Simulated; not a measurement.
Input (wB97X/def2-TZVPD):

Input:
```yaml
crystal:
  periodic: [false, false, false]
  atoms:
    - {symbol: B, position_ang: [-0.12810609, -0.40560462, -0.23822049]}
    - {symbol: Cl, position_ang: [1.71467412, -0.21731930, -0.45425558]}
    - {symbol: Cl, position_ang: [-0.60316472, -0.66066942, 1.54705895]}
    - {symbol: Cl, position_ang: [-1.07383114, 0.99728420, -1.02273852]}
basis:
  gaussian:
    orbitals: def2-TZVPD
hamiltonian:
  xc: {name: wB97X}
total_charge: -1
magnetization: {spin_polarized: true, initial_magnetization: 1}
```

End of the output:

```
integrals: 0.15 GiB planned
1032 factors; their error is unknown
integrals: 0.18 GiB planned
226 factors; integrals over basis functions are off by at most 3.2e-5 eV
mean field: 1.52 GiB planned
mean field evaluation 1: about -38247.6690 eV, gradient 1.3e1 eV
mean field evaluation 2: about -38248.2903 eV, gradient 1.2e1 eV
mean field evaluation 4: about -38249.0268 eV, gradient 8.7e-1 eV
mean field evaluation 8: about -38249.0511 eV, gradient 4.8e-2 eV
mean field evaluation 16: about -38249.1005 eV, gradient 6.6e-5 eV
mean field -38249.10052699 eV, -1405.6285181955 hartree, gradient 6.7e-5 eV, S^2 0.753633; 0 other end points of the search recorded, 0 dependent functions left out
reference -38249.10048982 eV, -1405.6285168296 hartree; 29, 28 occupied and 146, 147 virtual orbitals, 1032 factors
Total energy: -38249.10048982 eV, -1405.6285168296 hartree
```
